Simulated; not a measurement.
PBN⁺, quintet: the ladder up to UCCSDT(Q)

Geometry: that of the PBN, quartet, kept fixed.

```
atom   x (Å)   y (Å)    z (Å)
   N  0.0000  0.0000   1.5032
   B  0.0000  0.0000   0.1693
   P  0.0000  0.0000  -1.6724
```

Basis cc-pVDZ. Correlated methods freeze the noble-gas cores, which leaves 12 electrons in 39 orbitals. Prefix R: restricted or restricted open-shell reference; prefix U: unrestricted. Active spaces: valence = (8e, 10o, short of the full valence) chosen from the atoms' valence shells.

Full CI isn't at hand for all of this; UCCSDT(Q) serves as the reference, and is uncertain by about the last step of the cluster series. The frozen core follows each run's orbitals, which can shift R against U totals by a few meV.

For open shells CISD is restricted-active-space CI with the open shells as a complete middle space.

* UHF ⟨S²⟩: 6.030
* T1 diagnostic (RCCSD): 0.0204
* largest doubles amplitude (RCCSD): 0.045
* T1 diagnostic (UCCSD): 0.0184

| level | E − E(RHF) (eV) |
| --- | --- |
| UHF | -0.2665 |
| RMP2 | -5.9480 |
| UMP2 | -5.9049 |
| RCCSD | -7.0540 |
| UCCSD | -7.0608 |
| RCCSD(T) | -7.2568 |
| UCCSD(T) | -7.2580 |

Estimate how far UCCSDT(Q) in cc-pVDZ lies from RCCSD(T). The table doesn't fix it; the size of (T) and the diagnostics are the guide.

UCCSDT(Q) in cc-pVDZ lies 5.4 kJ/mol below RCCSD(T), which is 27 % of the (T) step (-19.6 kJ/mol). The diagnostics give no warning, yet the rest is a sizeable part of (T). The miss exceeds 1 kcal/mol.

The other levels:

| level | E − E(UCCSDT(Q)) (kJ/mol) | share of correlation (%) | wall time |
| --- | --- | --- | --- |
| CISD | 75.5 | 89.30 | 40 s |
| BCCD(T) | 5.4 | 99.24 | 47 s |
| RCCSDT | 1.4 | 99.80 | – |
| UCCSDT | 1.2 | 99.82 | – |
| RCCSDT(Q) | 0.2 | 99.97 | 2.5 min |
| CASSCF (valence space) | 546.6 | 22.53 | – |
| NEVPT2 (valence space) | 111.9 | 84.15 | 29 s |
| MRCISD (valence space) | 46.2 | 93.46 | – |
| MRCISD+Q (valence space) | 1.8 | 99.75 | 50 s |

The correlation energy at UCCSDT(Q), counted from RHF, is -7.313 eV. That run took 2.2 min on 1 thread of Intel Xeon, shared host.

Times hold each run's SCF and search for its determinant on a shared host, so for small cases they say little of a method's own cost; they ran on 1 thread of Intel Xeon.

Natural occupations of CASSCF (valence space) about the gap: 1.978 1.966 0.995 0.995 0.993 0.993 0.027 0.019 0.019 0.015; effectively unpaired electrons, Σ n²(2−n)², 4.01.
